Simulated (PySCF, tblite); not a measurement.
# C2H2: deprotonation, part 2 of 2

tblite 0.8.0 and PySCF 2.14.0. Atoms count from 0.

### Step 16. Single point (C₂H₂): wavefunction

Geometry: PBE0-D3(BJ)/ma-def2-SVP.

Job settings and geometry (Å):

```
{"job": {"kind": "sp", "xc": "MP2", "basis": "jun-cc-pV(T+d)Z", "grid": 2}, "charge": 0, "multiplicity": 1}
C     -0.562975     0.078467    -0.204569
C      0.573210    -0.073672     0.181732
H     -1.572951     0.214151    -0.547994
H      1.583215    -0.209397     0.525128
```

Method: wavefunction single point, frozen core, gas phase.

The program printed:

```text
final grid: 33160 points
cycle   1  E = -76.8262565355  dE =  1.427e-01  |g| = 2.447e-01  |ddm| = 1.482e+00
cycle   2  E = -76.8471054432  dE = -2.085e-02  |g| = 5.622e-02  |ddm| = 1.992e-01
cycle   3  E = -76.8484922040  dE = -1.387e-03  |g| = 1.055e-02  |ddm| = 4.915e-02
cycle   4  E = -76.8485358815  dE = -4.368e-05  |g| = 2.132e-03  |ddm| = 1.166e-02
cycle   5  E = -76.8485371627  dE = -1.281e-06  |g| = 3.540e-04  |ddm| = 1.533e-03
cycle   6  E = -76.8485372414  dE = -7.870e-08  |g| = 9.531e-05  |ddm| = 4.478e-04
cycle   7  E = -76.8485372469  dE = -5.417e-09  |g| = 1.101e-05  |ddm| = 1.395e-04
converged SCF energy = -76.8485372469
E(HF, exact integrals) = -76.8485585160
E(MP2) = -77.1603024716
```

Run time: 1.2 s. Hardware: 1 thread of Arm Neoverse V2, shared host.

### Step 17. Single point (C2H−): wavefunction

Geometry: PBE0-D3(BJ)/ma-def2-SVP.

Job settings and geometry (Å):

```
{"job": {"kind": "sp", "xc": "MP2", "basis": "jun-cc-pV(T+d)Z", "grid": 2}, "charge": -1, "multiplicity": 1}
C     -0.566306    -0.290250    -0.235927
C      0.591559    -0.059009     0.177890
H      1.591228     0.139680     0.535164
```

Method: wavefunction single point, frozen core, gas phase.

The program printed:

```text
final grid: 27792 points
cycle   1  E = -76.1815935521  dE =  1.287e-02  |g| = 3.432e-01  |ddm| = 1.287e+00
cycle   2  E = -76.2189895198  dE = -3.740e-02  |g| = 2.128e-01  |ddm| = 5.369e-01
cycle   3  E = -76.2313450218  dE = -1.236e-02  |g| = 4.612e-02  |ddm| = 1.641e-01
cycle   4  E = -76.2323847732  dE = -1.040e-03  |g| = 2.353e-02  |ddm| = 8.632e-02
cycle   5  E = -76.2325741768  dE = -1.894e-04  |g| = 4.137e-03  |ddm| = 3.028e-02
cycle   6  E = -76.2325907103  dE = -1.653e-05  |g| = 1.199e-03  |ddm| = 1.467e-02
cycle   7  E = -76.2325915932  dE = -8.829e-07  |g| = 1.682e-04  |ddm| = 3.379e-03
cycle   8  E = -76.2325916160  dE = -2.278e-08  |g| = 2.982e-05  |ddm| = 6.723e-04
cycle   9  E = -76.2325916172  dE = -1.263e-09  |g| = 7.966e-06  |ddm| = 2.918e-04
converged SCF energy = -76.2325916172
E(HF, exact integrals) = -76.2326269153
E(MP2) = -76.5494786148
```

Run time: 0.75 s. Hardware: 1 thread of Arm Neoverse V2, shared host.

### Step 18. Deprotonation: MP2/jun-cc-pV(T+d)Z

This step combines the energies above: geometries from PBE0-D3(BJ)/ma-def2-SVP, zero-point and thermal terms from PBE0-D3(BJ)/ma-def2-SVP.

Job settings and geometry (Å):

```
{"job": {"kind": "ac", "geom": {"xc": "PBE0", "basis": "ma-def2-SVP", "d3": "d3bj", "grid": 1}, "hess": 1, "level": {"xc": "MP2", "basis": "jun-cc-pV(T+d)Z"}}, "charge": 0, "multiplicity": 1}
C     -0.562975     0.078467    -0.204569
C      0.573210    -0.073672     0.181732
H     -1.572951     0.214151    -0.547994
H      1.583215    -0.209397     0.525128
```

Output (the driver's rows laid out field by field):

```text
deprotonation site by site, MP2/jun-cc-pV(T+d)Z // PBE0-D3(BJ)/ma-def2-SVP

row 1
  formula                 C2H
  charge                  -1
  multiplicity            1
  smiles                  [C-]#C
  kept                    yes
  pieces                  1
  point_group             Cinfv
  atom                    0
  element                 C
  electronic              1603.72
  enthalpy                1576.82
  free_energy             1543.3
  share_gas               1.0
```

Run time: 2 s. Hardware: 1 thread of Arm Neoverse V2, shared host.

Energy needed to remove a proton (kJ/mol, gas phase, 298 K for the thermal columns):

| site | product | electronic | enthalpy | free energy |
| --- | --- | --- | --- | --- |
| C0 | [C-]#C | 1603.7 | 1576.8 | 1543.3 |

### Step 19. Single point (C2H2): HF/jun-cc-pV(T+d)Z

Geometry: PBE0-D3(BJ)/ma-def2-SVP.

Job settings and geometry (Å):

```
{"job": {"kind": "sp", "xc": "HF", "basis": "jun-cc-pV(T+d)Z", "grid": 2}, "charge": 0, "multiplicity": 1}
C     -0.562975     0.078467    -0.204569
C      0.573210    -0.073672     0.181732
H     -1.572951     0.214151    -0.547994
H      1.583215    -0.209397     0.525128
```

The program printed:

```text
final grid: 33160 points
cycle   1  E = -76.8262565355  dE =  1.427e-01  |g| = 2.447e-01  |ddm| = 1.482e+00
cycle   2  E = -76.8471054432  dE = -2.085e-02  |g| = 5.622e-02  |ddm| = 1.992e-01
cycle   3  E = -76.8484922040  dE = -1.387e-03  |g| = 1.055e-02  |ddm| = 4.915e-02
cycle   4  E = -76.8485358815  dE = -4.368e-05  |g| = 2.132e-03  |ddm| = 1.166e-02
cycle   5  E = -76.8485371627  dE = -1.281e-06  |g| = 3.540e-04  |ddm| = 1.533e-03
cycle   6  E = -76.8485372414  dE = -7.870e-08  |g| = 9.531e-05  |ddm| = 4.478e-04
cycle   7  E = -76.8485372469  dE = -5.417e-09  |g| = 1.101e-05  |ddm| = 1.395e-04
converged SCF energy = -76.8485372469
```

Wall time 0.17 s (1 thread of Arm Neoverse V2, shared host).

### Step 20. Single point (C2H−): HF/jun-cc-pV(T+d)Z

Geometry: PBE0-D3(BJ)/ma-def2-SVP.

Job settings and geometry (Å):

```
{"job": {"kind": "sp", "xc": "HF", "basis": "jun-cc-pV(T+d)Z", "grid": 2}, "charge": -1, "multiplicity": 1}
C     -0.566306    -0.290250    -0.235927
C      0.591559    -0.059009     0.177890
H      1.591228     0.139680     0.535164
```

The program printed:

```text
final grid: 27792 points
cycle   1  E = -76.1815935521  dE =  1.287e-02  |g| = 3.432e-01  |ddm| = 1.287e+00
cycle   2  E = -76.2189895198  dE = -3.740e-02  |g| = 2.128e-01  |ddm| = 5.369e-01
cycle   3  E = -76.2313450218  dE = -1.236e-02  |g| = 4.612e-02  |ddm| = 1.641e-01
cycle   4  E = -76.2323847732  dE = -1.040e-03  |g| = 2.353e-02  |ddm| = 8.632e-02
cycle   5  E = -76.2325741768  dE = -1.894e-04  |g| = 4.137e-03  |ddm| = 3.028e-02
cycle   6  E = -76.2325907103  dE = -1.653e-05  |g| = 1.199e-03  |ddm| = 1.467e-02
cycle   7  E = -76.2325915932  dE = -8.829e-07  |g| = 1.682e-04  |ddm| = 3.379e-03
cycle   8  E = -76.2325916160  dE = -2.278e-08  |g| = 2.982e-05  |ddm| = 6.723e-04
cycle   9  E = -76.2325916172  dE = -1.263e-09  |g| = 7.966e-06  |ddm| = 2.918e-04
converged SCF energy = -76.2325916172
```

It took 0.15 s on 1 thread of Arm Neoverse V2, shared host.

### Step 21. Deprotonation: HF/jun-cc-pV(T+d)Z

This step combines the energies above: geometries from PBE0-D3(BJ)/ma-def2-SVP, zero-point and thermal terms from PBE0-D3(BJ)/ma-def2-SVP.

Job settings and geometry (Å):

```
{"job": {"kind": "ac", "geom": {"xc": "PBE0", "basis": "ma-def2-SVP", "d3": "d3bj", "grid": 1}, "hess": 1, "level": {"xc": "HF", "basis": "jun-cc-pV(T+d)Z"}}, "charge": 0, "multiplicity": 1}
C     -0.562975     0.078467    -0.204569
C      0.573210    -0.073672     0.181732
H     -1.572951     0.214151    -0.547994
H      1.583215    -0.209397     0.525128
```

Output (the driver's rows laid out field by field):

```text
deprotonation site by site, HF/jun-cc-pV(T+d)Z // PBE0-D3(BJ)/ma-def2-SVP

row 1
  formula                 C2H
  charge                  -1
  multiplicity            1
  smiles                  [C-]#C
  kept                    yes
  pieces                  1
  point_group             Cinfv
  atom                    0
  element                 C
  electronic              1617.16
  enthalpy                1590.27
  free_energy             1556.75
  share_gas               1.0
```

Run time: 0.37 s. Hardware: 1 thread of Arm Neoverse V2, shared host.

Energy needed to remove a proton (kJ/mol, gas phase, 298 K for the thermal columns):

| site | product | electronic | enthalpy | free energy |
| --- | --- | --- | --- | --- |
| C0 | [C-]#C | 1617.2 | 1590.3 | 1556.8 |

### Step 22. Results

What follows sums up all 2 parts.

| quantity | value |
| --- | --- |
| strongest single infrared mode (GFN2-xTB) | 848 cm⁻¹, 37 km/mol |
| zero-point energy (GFN2-xTB) | 16.6 kcal/mol |
| point group | Dinfh |
| rotational constants (main isotopes) | 34.93, 34.93 GHz |
| surface potential, least and greatest | -0.79 V and 1.86 V |
| ΔH of deprotonation, C0 (PBE0-D3(BJ)/ma-def2-TZVP) | 1582.5 kJ/mol |
| ΔH of deprotonation, C0 (CCSD(T)/jun-cc-pV(T+d)Z) | 1580.1 kJ/mol |
| ΔH of deprotonation, C0 (MP2/jun-cc-pV(T+d)Z) | 1576.8 kJ/mol |
| ΔH of deprotonation, C0 (HF/jun-cc-pV(T+d)Z) | 1590.3 kJ/mol |

**Reading.** All 7 modes are real, so the xTB geometry is a minimum. GFN2-xTB is a fitted tight-binding method: band positions and strengths are rough. Its intensities can rank the bands wrongly. The optimisation took 2 steps and gained 0.041 eV; among the close pairs (by a distance rule), C1–H3 changed most, from 1.050 to 1.075 Å (PBE0/ma-def2-SVP). The ΔH of deprotonation at C0 is 1582.5 kJ/mol at PBE0-D3(BJ)/ma-def2-TZVP; zero-point and thermal terms move it by -26.9 kJ/mol from the electronic value.
